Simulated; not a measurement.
**CH₇NSi (built from SMILES C[SiH].N): a barrier at many levels of theory**

How high is the barrier of this step (Si1–H3 formed, Si1–N4 tightened, H3–N4 broken), and how far do cheaper methods land from CCSD(T)?

Method: single points in def2-TZVPP on PBE0-D4/def2-TZVP structures; program: unnamed code, Gaussian basis.

Levels: SPW92, PBE-D4, BLYP-D4, r2SCAN-D4, B97M-V, PBE0-D4, B3LYP-D4, r2SCAN0-D4, BHLYP-D4, CAM-B3LYP-D4, wB97X-V, wB97M-V, B2PLYP, PBE-QIDH, RPA on PBE, Hartree-Fock, MP2, CCSD, CCSD(T). The reference is CCSD(T) at the basis limit, from triple and quadruple zeta. Zero-point energies come from PBE0-D4 vibrations.

Cores are frozen in the correlated methods. B3LYP uses VWN-RPA correlation. B2PLYP carries no dispersion term here.

42 further runs of the same task are left out: 42 set aside as unsound or not needed.

## 1. Start, saddle and end, as given

Charge 0, multiplicity 1. The folders r, ts and p hold the start, the saddle and the end; their coordinates stand in the first inputs.

```
  pair  r (Å)  ts (Å)  p (Å)
Si1–H3  2.559   1.633  1.497
Si1–N4  2.036   1.894  1.724
 H3–N4  1.015   1.346  2.715
```

## 2. SPW92/def2-TZVPP

Contents of r/in.yaml:

```yaml
crystal:
  periodic: [false, false, false]
  atoms:
    - {symbol: Si, position_ang: [-0.855134, 0.285106, 0.861319]}
    - {symbol: C, position_ang: [0.861255, 1.052507, 0.443991]}
    - {symbol: H, position_ang: [-1.425597, -1.750733, -0.579518]}
    - {symbol: N, position_ang: [-0.541353, -1.290992, -0.389342]}
    - {symbol: H, position_ang: [-1.628668, 0.956681, -0.277030]}
    - {symbol: H, position_ang: [1.671616, 0.547818, 0.979680]}
    - {symbol: H, position_ang: [1.116944, 1.090390, -0.621366]}
    - {symbol: H, position_ang: [0.855721, 2.087439, 0.803836]}
    - {symbol: H, position_ang: [0.070982, -1.968944, 0.051409]}
    - {symbol: H, position_ang: [-0.125766, -1.009374, -1.273080]}
basis:
  gaussian: {orbitals: def2-TZVPP}
hamiltonian: {xc: lda}
```

Contents of ts/in.yaml:

```yaml
crystal:
  periodic: [false, false, false]
  atoms:
    - {symbol: Si, position_ang: [-0.738919, 0.170002, 0.433377]}
    - {symbol: C, position_ang: [0.894514, 1.100980, 0.576527]}
    - {symbol: H, position_ang: [-1.302276, -1.362456, 0.409413]}
    - {symbol: N, position_ang: [-0.488408, -1.354278, -0.662724]}
    - {symbol: H, position_ang: [-1.577822, 0.962097, -0.523752]}
    - {symbol: H, position_ang: [1.621031, 0.553254, 1.179808]}
    - {symbol: H, position_ang: [1.318509, 1.274619, -0.417781]}
    - {symbol: H, position_ang: [0.731999, 2.072374, 1.052693]}
    - {symbol: H, position_ang: [0.227895, -2.013192, -0.390732]}
    - {symbol: H, position_ang: [-0.686525, -1.403501, -1.656929]}
basis:
  gaussian: {orbitals: def2-TZVPP}
hamiltonian: {xc: lda}
```

Contents of p/in.yaml:

```yaml
crystal:
  periodic: [false, false, false]
  atoms:
    - {symbol: Si, position_ang: [-0.669537, 0.001013, 0.055172]}
    - {symbol: C, position_ang: [0.827279, 0.973117, 0.593795]}
    - {symbol: H, position_ang: [-1.376015, -0.474152, 1.286315]}
    - {symbol: N, position_ang: [-0.183419, -1.252010, -1.024818]}
    - {symbol: H, position_ang: [-1.632902, 0.847992, -0.700037]}
    - {symbol: H, position_ang: [1.538568, 0.332564, 1.122578]}
    - {symbol: H, position_ang: [1.337731, 1.411402, -0.266258]}
    - {symbol: H, position_ang: [0.538936, 1.777762, 1.274986]}
    - {symbol: H, position_ang: [0.494573, -1.934824, -0.724790]}
    - {symbol: H, position_ang: [-0.875216, -1.682963, -1.617042]}
basis:
  gaussian: {orbitals: def2-TZVPP}
hamiltonian: {xc: lda}
```

The same command starts each run, in its folder.

The run is started by

```
$ dft run in.yaml --threads 2 --pin off --events-out ev --progress --plain --max-ram 4352MiB
```

Further steps of the session: PBE-D4/def2-TZVPP; BLYP-D4/def2-TZVPP; r2SCAN-D4/def2-TZVPP; B97M-V/def2-TZVPP; PBE0-D4/def2-TZVPP; B3LYP-D4/def2-TZVPP; r2SCAN0-D4/def2-TZVPP; BHLYP-D4/def2-TZVPP; CAM-B3LYP-D4/def2-TZVPP; wB97X-V/def2-TZVPP; wB97M-V/def2-TZVPP; B2PLYP/def2-TZVPP; PBE-QIDH/def2-TZVPP; RPA on PBE/def2-TZVPP; CCSD(T)/def2-TZVPP; MP2/def2-QZVPP; Vibrations of the start structure; Vibrations of the end structure.

Q: Predict the outcome of this session. Wanted: barrier, CCSD(T)/CBS; reverse barrier, CCSD(T)/CBS; step energy, CCSD(T)/CBS; barrier with zero-point energy; step energy with zero-point energy; imaginary mode at the saddle; largest T1 diagnostic.

The runs gave:

```
                          quantity          value
              barrier, CCSD(T)/CBS   144.1 kJ/mol
      reverse barrier, CCSD(T)/CBS   319.9 kJ/mol
          step energy, CCSD(T)/CBS  -175.8 kJ/mol
    barrier with zero-point energy   126.6 kJ/mol
step energy with zero-point energy  -185.6 kJ/mol
      imaginary mode at the saddle     1551i cm⁻¹
             largest T1 diagnostic          0.012
```

**Reading.** The functionals run from PBE-QIDH, off by 0.0 kJ/mol, to SPW92, off by -40.9 kJ/mol, against CCSD(T)/CBS. Mean unsigned error by rung: LDA 40.9, GGA 22.9, meta-GGA 15.6, hybrid 9.6, range-separated hybrid 1.9, double hybrid 2.3 kJ/mol. PBE-D4 gives a barrier 27.4 kJ/mol too low, outside chemical accuracy (1 kcal/mol, 4.2 kJ/mol). Every functional without exact exchange puts the barrier too low, the usual mark of self-interaction error, which favours the spread-out density of a saddle. The barrier rises with the share of exact exchange, from BLYP-D4 through B3LYP-D4 to BHLYP-D4 (-18.4, -6.0, +14.8 kJ/mol). Hartree-Fock, with no correlation, is off by +50.9 kJ/mol. Zero-point motion lowers the barrier by 17.5 kJ/mol. The restricted Hartree–Fock reference is unstable towards an unrestricted one at one or more of these structures.

Time and hardware: 98 of the runs behind this (inputs of 4 to 10 atoms) needed 0.15 to 57 s of wall time each (median 1.6 s), on 2 threads (processor not recorded). For example: BLYP-D4/def2-TZVPP (5 runs, 4 to 10 atoms), 0.2 to 1.3 s each; B3LYP-D4/def2-TZVPP (5 runs, 4 to 10 atoms), 0.2 to 1.4 s each; r2SCAN-D4/def2-TZVPP (5 runs, 4 to 10 atoms), 0.35 to 2 s each; wB97M-V/def2-TZVPP (5 runs, 4 to 10 atoms), 0.4 to 3.9 s each; MP2/def2-QZVPP (4 runs, 6 to 10 atoms), 3.1 to 13 s each; PBE0-D4/def2-TZVP vibrational analysis (5 runs, 4 to 10 atoms), 1.4 to 57 s each. This isn't a like-for-like benchmark. The program was a development build.
